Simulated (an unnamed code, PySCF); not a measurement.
Gas-phase reaction in SMILES: OCl (HOCl) → [OH] (HO) + Cl atom (the Cl-O bond at the site shown breaks; other sites are not compared here)
Structures are relaxed separately at B3LYP-D3(BJ)/def2-TZVP in the unnamed code.

Wanted: bond dissociation energy (enthalpy at 298 K, with B3LYP-D3(BJ) rigid-rotor harmonic-oscillator terms from PySCF), in kcal/mol. Valence correlation only, unless marked. Open shells are spin-unrestricted. No spin-orbit coupling. Non-relativistic. Basis-set limits of correlation are two-point, X^-3; Hartree-Fock from the larger set. [CCSD(T)-MP2]/basis is that difference in the basis named.

From measured enthalpies of formation at 298 K: 56.7 kcal/mol (OCl (HOCl) -18.4, ATcT 1.112; [OH] (HO) 9.4, G2/97 table; Cl atom 29.0, ATcT 1.112). It holds spin-orbit effects, which the calculations lack, and core correlation, which the frozen-core levels lack. This is an older compilation, not checked against later work.

| level | program | bond dissociation energy (kcal/mol) | error against measurement |
|---|---|---|---|
| HF/aug-cc-pV(D+d)Z | unnamed code | 6.4 | -50.3 |
| CAM-B3LYP-D4/def2-TZVPD | unnamed code + dftd4 | 53.3 | -3.4 |
| CAM-B3LYP/def2-TZVPD | unnamed code | 52.9 | -3.8 |
| CCSD/def2-QZVPP | unnamed code | 49.9 | -6.8 |
| RI-MP2/CBS(cc-pV(T+d)Z,cc-pV(Q+d)Z)+[CCSD(T)-MP2]/cc-pV(D+d)Z | unnamed code | 58.8 | 2.1 |
| RI-MP2/CBS(def2-TZVPP,def2-QZVPP)+[CCSD(T)-MP2]/def2-QZVPP | unnamed code | 56.6 | -0.1 |
| CCSD(T)/CBS(aug-cc-pV(T+d)Z,aug-cc-pV(Q+d)Z) | unnamed code | 56.9 | 0.2 |
